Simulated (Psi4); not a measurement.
**One shape, several levels: doublet [C2F2]+**

Aim: a comparison of 4 runs (UCAM-B3LYP/cc-pVTZ, UM06-2X/cc-pVTZ, UPBE/cc-pVTZ, UTPSS/cc-pVTZ) of doublet [C2F2]+. 

The results are computed with Psi4 1.11.

### 1 The system as given

[C2F2]+ has 4 atoms, charge +1, and is taken as a doublet. As SMILES of the parent species, `FC#CF`. Geometry: relaxed at PBE0-D4/def2-TZVP. That shape belongs to the parent species and isn't relaxed for this state.

Bond lengths: F1–C2 1.277 Å, C2–C3 1.184 Å, C3–F4 1.277 Å. Angles: F1–C2–C3 180.0°, C2–C3–F4 180.0°.

### 2 Energy and gradient at UCAM-B3LYP/cc-pVTZ (run 1)

Input file c2f2.xyz:

```xyz
4
C2F2
F     -0.136400     0.128000     1.852800
C     -0.033700     0.030200     0.583200
C      0.061400    -0.060400    -0.593400
F      0.164100    -0.158200    -1.863000
```

Input file run_ase.py:

```python
import numpy as np
from ase.calculators.psi4 import Psi4
from ase.io import read

atoms = read('c2f2.xyz')
calc = Psi4(atoms=atoms, method='cam-b3lyp', basis='cc-pVTZ', memory='1600MB', num_threads=1, charge=1, multiplicity=2, label='psi4-calc', reference='uks')
calc.psi4.set_options({'puream': True, 'e_convergence': 1e-09, 'd_convergence': 1e-08, 'scf_type': 'pk', 'dft_radial_points': 99, 'dft_spherical_points': 590, 'maxiter': 100})
atoms.calc = calc

forces = atoms.get_forces()
print(f'energy: {atoms.get_potential_energy():.6f} eV')
print('forces / eV A^-1')
print(np.round(forces, 5))
```

Command:

```console
$ python run_ase.py
```

psi4-calc.dat:

```text
[...]
  Running in c1 symmetry.
[...]
  Nuclear repulsion =   95.510996951943412
[...]
  Multiplicity = 2
[...]
  Nalpha       = 15
  Nbeta        = 14
[...]
    Number of basis functions: 120
[...]
   @UKS iter   1:  -275.32157561496405    5.52320e-02   2.53738e-03 DIIS/ADIIS
[...]
   @UKS iter  11:  -275.35929183145691   -1.25056e-11   3.37426e-09 DIIS
[...]
   @S^2 Observed:                7.520497052E-01
[...]
    Orbital Energies [Eh]
    ---------------------
    Alpha Occupied:
       1A    -25.162160     2A    -25.162158     3A    -10.733755
       4A    -10.730804     5A     -1.695128     6A     -1.693226
       7A     -1.254841     8A     -1.027404     9A     -1.003458
      10A     -0.935412    11A     -0.917211    12A     -0.898833
      13A     -0.885036    14A     -0.717916    15A     -0.689433
    Alpha Virtual:
      16A     -0.223498    17A     -0.211386    18A     -0.186925
      19A     -0.161171    20A      0.045692    21A      0.050699
      22A      0.057143    23A      0.113547    24A      0.157489
      25A      0.165995    26A      0.226003    27A      0.291765
[...]
  @UKS Final Energy:  -275.35929183145691
   => Energetics <=
    Nuclear Repulsion Energy =             95.5109969519434117
    One-Electron Energy =                -559.6826419785893449
    Two-Electron Energy =                 212.0026813974264428
    DFT Exchange-Correlation Energy =     -23.1903282022373993
    Empirical Dispersion Energy =           0.0000000000000000
    VV10 Nonlocal Energy =                  0.0000000000000000
    Total Energy =                       -275.3592918314569147
[...]
 Multipole Moments:
 ------------------------------------------------------------------------------------
     Multipole            Electronic (a.u.)      Nuclear  (a.u.)        Total (a.u.)
 ------------------------------------------------------------------------------------
 L = 1.  Multiply by 2.5417464519 to convert [e a0] to [Debye]
 Dipole X            :          0.0000000           -0.0000000            0.0000000
 Dipole Y            :         -0.0000000            0.0000000           -0.0000000
 Dipole Z            :         -0.0000000            0.0000000           -0.0000000
 Magnitude           :                                                    0.0000000
[...]
  -Total Gradient:
     Atom            X                  Y                   Z
    ------   -----------------  -----------------  -----------------
       1       -0.005171127959     0.004923938054     0.063914771589
       2        0.011879298119    -0.011313680018    -0.146884265785
       3       -0.011879298119     0.011313680018     0.146884265785
       4        0.005171127959    -0.004923938053    -0.063914771589
[...]
```

Standard output:

```text
energy: -7492.907985 eV
forces / eV A^-1
[[ 0.26591 -0.2532  -3.28663]
 [-0.61086  0.58177  7.55309]
 [ 0.61086 -0.58177 -7.55309]
 [-0.26591  0.2532   3.28663]]
```

It took 39 s on 1 thread of Intel Xeon 6975P-C (Granite Rapids), shared host; peak memory 0.95 GiB.

### 3 Energy and gradient at UM06-2X/cc-pVTZ (run 2)

Input file input.dat:

```
memory 1600 MB

molecule m {
  1 2
  F     -0.136400     0.128000     1.852800
  C     -0.033700     0.030200     0.583200
  C      0.061400    -0.060400    -0.593400
  F      0.164100    -0.158200    -1.863000
  units angstrom
  symmetry c1
  no_reorient
  no_com
}

set {
  basis cc-pVTZ
  reference uks
  puream true
  e_convergence 1e-09
  d_convergence 1e-08
  scf_type pk
  dft_radial_points 99
  dft_spherical_points 590
  maxiter 100
}

energy_value, wavefunction = gradient('m06-2x', return_wfn=True)
print_variables()
```

Command:

```console
$ psi4 -i input.dat -o output.dat -n 1
```

output.dat:

```text
[...]
  Running in c1 symmetry.
[...]
  Nuclear repulsion =   95.510996951943412
[...]
  Multiplicity = 2
[...]
  Nalpha       = 15
  Nbeta        = 14
[...]
    Number of basis functions: 120
[...]
   @UKS iter   1:  -275.31238688302182    8.56257e-02   2.50332e-03 DIIS/ADIIS
[...]
   @UKS iter  11:  -275.34776001818852   -1.43245e-11   5.51897e-09 DIIS
[...]
   @S^2 Observed:                7.525699345E-01
[...]
    Orbital Energies [Eh]
    ---------------------
    Alpha Occupied:
       1A    -25.646127     2A    -25.646125     3A    -11.028254
       4A    -11.025043     5A     -1.756562     6A     -1.754509
       7A     -1.277458     8A     -1.047788     9A     -1.018344
      10A     -0.957005    11A     -0.943527    12A     -0.924246
      13A     -0.913262    14A     -0.719524    15A     -0.698594
    Alpha Virtual:
      16A     -0.223864    17A     -0.216343    18A     -0.197057
      19A     -0.159500    20A      0.046959    21A      0.055378
      22A      0.055710    23A      0.116107    24A      0.155487
      25A      0.157380    26A      0.228654    27A      0.272016
[...]
  @UKS Final Energy:  -275.34776001818852
   => Energetics <=
    Nuclear Repulsion Energy =             95.5109969519434117
    One-Electron Energy =                -559.5166215209856091
    Two-Electron Energy =                 203.6563534923991483
    DFT Exchange-Correlation Energy =     -14.9984889415454870
    Empirical Dispersion Energy =           0.0000000000000000
    VV10 Nonlocal Energy =                  0.0000000000000000
    Total Energy =                       -275.3477600181885236
[...]
 Multipole Moments:
 ------------------------------------------------------------------------------------
     Multipole            Electronic (a.u.)      Nuclear  (a.u.)        Total (a.u.)
 ------------------------------------------------------------------------------------
 L = 1.  Multiply by 2.5417464519 to convert [e a0] to [Debye]
 Dipole X            :         -0.7590085            0.7851812            0.0261727
 Dipole Y            :          0.8275111           -0.8560459           -0.0285349
 Dipole Z            :          0.2794905           -0.2891281           -0.0096376
 Magnitude           :                                                    0.0399015
[...]
  -Total Gradient:
     Atom            X                  Y                   Z
    ------   -----------------  -----------------  -----------------
       1       -0.005245688337     0.004994877670     0.064834887010
       2        0.012567644248    -0.011969295251    -0.155396579828
       3       -0.012567644248     0.011969295251     0.155396579829
       4        0.005245688337    -0.004994877670    -0.064834887011
[...]
```

It took 36 s on 1 thread of Intel Xeon 6975P-C (Granite Rapids), shared host; peak memory 0.75 GiB.

Run 3 isn't shown in full; the table further down has it.

### 4 A single-point energy at UTPSS/cc-pVTZ (run 4)

c2f2.xyz is that of step 2.

Input file job.py:

```python
import psi4

psi4.set_memory('1600 MB')
psi4.set_num_threads(1)
psi4.core.set_output_file('psi4.out', False)

with open('c2f2.xyz') as f:
    atoms = ''.join(f.readlines()[2:])
m = psi4.geometry('1 2\n' + atoms + 'symmetry c1')

psi4.set_options({
    'basis': 'cc-pVTZ',
    'reference': 'uks',
    'puream': True,
    'e_convergence': 1e-09,
    'd_convergence': 1e-08,
    'scf_type': 'pk',
    'dft_radial_points': 99,
    'dft_spherical_points': 590,
    'maxiter': 100,
})

e, wfn = psi4.energy("tpss", return_wfn=True)
print('E =', round(e, 9))
for k, v in sorted(psi4.core.scalar_variables().items()):
    print(f'{k:45s} {v:18.10f}')
```

Command:

```console
$ python job.py
```

psi4.out:

```text
[...]
  Running in c1 symmetry.
[...]
  Nuclear repulsion =   95.510996951943397
[...]
  Multiplicity = 2
[...]
  Nalpha       = 15
  Nbeta        = 14
[...]
    Number of basis functions: 120
[...]
   @UKS iter   1:  -275.34608073107648    3.38709e-01   4.70709e-03 DIIS/ADIIS
[...]
   @UKS iter  11:  -275.48220538127663   -1.19371e-12   2.54526e-09 DIIS
[...]
   @S^2 Observed:                7.516835349E-01
[...]
    Orbital Energies [Eh]
    ---------------------
    Alpha Occupied:
       1A    -24.815100     2A    -24.815100     3A    -10.455491
       4A    -10.453063     5A     -1.534432     6A     -1.532898
       7A     -1.102338     8A     -0.896637     9A     -0.872499
      10A     -0.799565    11A     -0.779217    12A     -0.764572
      13A     -0.748926    14A     -0.608392    15A     -0.578184
    Alpha Virtual:
      16A     -0.318358    17A     -0.294631    18A     -0.267295
      19A     -0.232136    20A     -0.006916    21A     -0.005102
      22A      0.008525    23A      0.039016    24A      0.105184
      25A      0.114890    26A      0.157277    27A      0.218483
[...]
  @UKS Final Energy:  -275.48220538127663
   => Energetics <=
    Nuclear Repulsion Energy =             95.5109969519433974
    One-Electron Energy =                -559.7757312883283021
    Two-Electron Energy =                 220.1424724258344838
    DFT Exchange-Correlation Energy =     -31.3599434707262361
    Empirical Dispersion Energy =           0.0000000000000000
    VV10 Nonlocal Energy =                  0.0000000000000000
    Total Energy =                       -275.4822053812766285
[...]
 Multipole Moments:
 ------------------------------------------------------------------------------------
     Multipole            Electronic (a.u.)      Nuclear  (a.u.)        Total (a.u.)
 ------------------------------------------------------------------------------------
 L = 1.  Multiply by 2.5417464519 to convert [e a0] to [Debye]
 Dipole X            :          0.0000000            0.0000000            0.0000000
 Dipole Y            :          0.0000000           -0.0000000            0.0000000
 Dipole Z            :          0.0000000           -0.0000000            0.0000000
 Magnitude           :                                                    0.0000000
[...]
```

On the terminal:

```text
E = -275.482205381
CURRENT ENERGY                                   -275.4822053813
CURRENT REFERENCE ENERGY                         -275.4822053813
DD SOLVATION ENERGY                                 0.0000000000
DFT FUNCTIONAL TOTAL ENERGY                      -275.4822053813
DFT TOTAL ENERGY                                 -275.4822053813
DFT VV10 ENERGY                                     0.0000000000
DFT XC ENERGY                                     -31.3599434707
GRID ELECTRONS ALPHA                               14.9999999615
GRID ELECTRONS BETA                                13.9999999665
GRID ELECTRONS TOTAL                               28.9999999281
NUCLEAR REPULSION ENERGY                           95.5109969519
ONE-ELECTRON ENERGY                              -559.7757312883
PCM POLARIZATION ENERGY                             0.0000000000
PE ENERGY                                           0.0000000000
SCF ITERATION ENERGY                             -275.4822053813
SCF ITERATIONS                                     11.0000000000
SCF TOTAL ENERGY                                 -275.4822053813
TWO-ELECTRON ENERGY                               220.1424724258
XC GRID RADIAL POINTS                              99.0000000000
XC GRID SPHERICAL POINTS                          590.0000000000
XC GRID TOTAL POINTS                           223764.0000000000
```

It took 31 s on 1 thread of Intel Xeon 6975P-C (Granite Rapids), shared host; peak memory 0.76 GiB.

### 5 The series

```tsv
run	level	task	energy (Eh)	HOMO energy (eV)	LUMO energy (eV)	⟨S²⟩	wall time
1	UCAM-B3LYP/cc-pVTZ	gradient	-275.359292	-18.50	-12.78	0.752	39 s
2	UM06-2X/cc-pVTZ	gradient	-275.347760	-18.55	-12.99	0.753	36 s
3	UPBE/cc-pVTZ	gradient	-275.178586	-15.39	-15.04	0.751	25 s
4	UTPSS/cc-pVTZ	energy	-275.482205	-15.52	-14.89	0.752	31 s
```

### 6 What came out

| quantity | value |
| --- | --- |
| run 4: total energy | -275.48221 Eh |
| run 4: HOMO energy (highest over α and β) | -15.52 eV |
| run 4: LUMO energy (lowest over α and β) | -14.89 eV |
| run 4: ⟨S²⟩ | 0.752 |

In words: Totals of different functionals can't be ranked against each other. All runs together took 2.2 min, the longest 39 s.
